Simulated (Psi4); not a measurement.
# U-wB97X-V/cc-pVTZ run of CF (SMILES [C]F)

Aim: the vertical ionisation energy of CF at U-wB97X-V/cc-pVTZ, from 2 runs. 

Program for the calculation: Psi4 1.11.

2 further runs of the same task are left out: 2 that didn't finish.

## Step 1: The structure to begin with

CF has 2 atoms, charge 0, and is taken as a doublet. As SMILES, `[C]F`. Geometry: relaxed at PBE0-D4/def2-TZVP.

Bond lengths: C1–F2 1.268 Å.

## Step 2: A single-point energy at U-wB97X-V/cc-pVTZ

The input, cf.xyz:

```xyz
2
CF
C      0.000000     0.000000     0.003080
F      0.000000     0.000000     1.271320
```

The input, cf.py:

```python
import psi4

psi4.set_memory('2200 MB')
psi4.set_num_threads(1)
psi4.set_output_file('cf.out', False)

with open('cf.xyz') as f:
    atoms = ''.join(f.readlines()[2:])
mol = psi4.geometry('0 2\n' + atoms + 'symmetry c1')

options = {'basis': 'cc-pVTZ', 'reference': 'uks', 'puream': True, 'e_convergence': 1e-09, 'd_convergence': 1e-08, 'scf_type': 'pk', 'dft_radial_points': 99, 'dft_spherical_points': 590, 'maxiter': 100}
psi4.set_options(options)

E, wfn = psi4.energy('WB97X-V', return_wfn=True)
print(f'WB97X-V energy: {E:.10f} Eh')
```

The run is started by

```bash
python cf.py
```

cf.out, shortened:

```text
[...]
  Running in c1 symmetry.
[...]
  Nuclear repulsion =   22.531673323803066
[...]
  Multiplicity = 2
[...]
  Nalpha       = 8
  Nbeta        = 7
[...]
    Number of basis functions: 60
[...]
   @UKS iter   1:  -137.77284350192738   -5.49809e-01   2.78034e-03 DIIS/ADIIS
[...]
   @UKS iter  11:  -137.78780705750498   -1.25056e-11   6.94725e-09 DIIS
[...]
   @S^2 Observed:                7.531172014E-01
[...]
    Orbital Energies [Eh]
    ---------------------
    Alpha Occupied:
       1A    -24.866978     2A    -10.415075     3A     -1.459820
       4A     -0.817239     5A     -0.671675     6A     -0.657264
       7A     -0.526003     8A     -0.315080
    Alpha Virtual:
       9A     -0.000787    10A      0.220267    11A      0.379505
      12A      0.390702    13A      0.412901    14A      0.495400
      15A      0.738757    16A      0.741744    17A      0.743597
      18A      0.835433    19A      0.837141    20A      0.941730
      21A      0.941788    22A      1.203287    23A      1.560107
      24A      1.967318    25A      1.967691    26A      2.001128
[...]
  @UKS Final Energy:  -137.78780705750498
   => Energetics <=
    Nuclear Repulsion Energy =             22.5316733238030658
    One-Electron Energy =                -234.0593646804858281
    Two-Electron Energy =                  84.9060839759881389
    DFT Exchange-Correlation Energy =     -11.2299442446447504
    Empirical Dispersion Energy =           0.0000000000000000
    VV10 Nonlocal Energy =                  0.0637445678343953
    Total Energy =                       -137.7878070575049776
[...]
 Multipole Moments:
 ------------------------------------------------------------------------------------
     Multipole            Electronic (a.u.)      Nuclear  (a.u.)        Total (a.u.)
 ------------------------------------------------------------------------------------
 L = 1.  Multiply by 2.5417464519 to convert [e a0] to [Debye]
 Dipole X            :          0.0000000            0.0000000            0.0000000
 Dipole Y            :         -0.0000000            0.0000000           -0.0000000
 Dipole Z            :          0.7821328           -0.4631463            0.3189865
 Magnitude           :                                                    0.3189865
[...]
```

The script printed:

```text
WB97X-V energy: -137.7878070575 Eh
```

Wall time 30 s (1 thread of Intel Xeon at 2.50GHz (Skylake/Cascade Lake), shared host); peak memory 0.45 GiB.

## Step 3: The singlet cation

cf.xyz is that of step 2.

The input, cf_ase.py:

```python
import numpy as np
from ase.calculators.psi4 import Psi4
from ase.io import read

mol = read('cf.xyz')
calc = Psi4(atoms=mol, method='wb97x-v', basis='cc-pVTZ', memory='2200MB', num_threads=1, charge=1, multiplicity=1, label='psi4-calc')
calc.psi4.set_options({'puream': True, 'e_convergence': 1e-09, 'd_convergence': 1e-08, 'scf_type': 'pk', 'dft_radial_points': 99, 'dft_spherical_points': 590})
mol.calc = calc

print(f'energy: {mol.get_potential_energy():.6f} eV')
```

The run is started by

```bash
python cf_ase.py
```

psi4-calc.dat, shortened:

```text
[...]
  Running in c1 symmetry.
[...]
  Nuclear repulsion =   22.531673323803066
[...]
  Multiplicity = 1
[...]
  Nalpha       = 7
  Nbeta        = 7
[...]
    Number of basis functions: 60
[...]
   @RKS iter   1:  -137.39544391824529   -1.72409e-01   4.34559e-03 DIIS/ADIIS
[...]
   @RKS iter  10:  -137.43427467794794   -6.53699e-13   1.04649e-09 DIIS
[...]
    Orbital Energies [Eh]
    ---------------------
    Doubly Occupied:
       1A    -25.293082     2A    -10.935394     3A     -1.860978
       4A     -1.205069     5A     -1.042043     6A     -1.042043
       7A     -0.917673
[...]
  @RKS Final Energy:  -137.43427467794794
   => Energetics <=
    Nuclear Repulsion Energy =             22.5316733238030658
    One-Electron Energy =                -227.8982283286165114
    Two-Electron Energy =                  78.8747522302978723
    DFT Exchange-Correlation Energy =     -11.0028796300325258
    Empirical Dispersion Energy =           0.0000000000000000
    VV10 Nonlocal Energy =                  0.0604077266001723
    Total Energy =                       -137.4342746779479398
[...]
 Multipole Moments:
 ------------------------------------------------------------------------------------
     Multipole            Electronic (a.u.)      Nuclear  (a.u.)        Total (a.u.)
 ------------------------------------------------------------------------------------
 L = 1.  Multiply by 2.5417464519 to convert [e a0] to [Debye]
 Dipole X            :         -0.0000000            0.0000000           -0.0000000
 Dipole Y            :         -0.0000000            0.0000000           -0.0000000
 Dipole Z            :         -0.2229389           -0.4631463           -0.6860852
 Magnitude           :                                                    0.6860852
[...]
```

Standard output:

```text
energy: -3739.777101 eV
```

It took 25 s on 1 thread of Intel Xeon at 2.50GHz (Skylake/Cascade Lake), shared host; peak memory 0.47 GiB.

## Step 4: Summary of results

Level: U-wB97X-V/cc-pVTZ.

| quantity | value |
| --- | --- |
| doublet CF: total energy | -137.78781 Eh |
| doublet CF: dipole moment | 0.81 D |
| doublet CF: HOMO energy (highest over α and β) | -8.57 eV |
| doublet CF: LUMO energy (lowest over α and β) | -0.02 eV |
| doublet CF: ⟨S²⟩ | 0.753 |
| singlet cation: total energy | -137.43427 Eh |
| singlet cation: HOMO energy | -24.97 eV |
| singlet cation: LUMO energy | -10.64 eV |
| singlet cation: HOMO–LUMO gap | 14.33 eV |
| vertical ionisation energy (to the singlet cation) | 9.620 eV |

What this shows: The vertical ionisation energy comes to 9.62 eV (928 kJ/mol). 
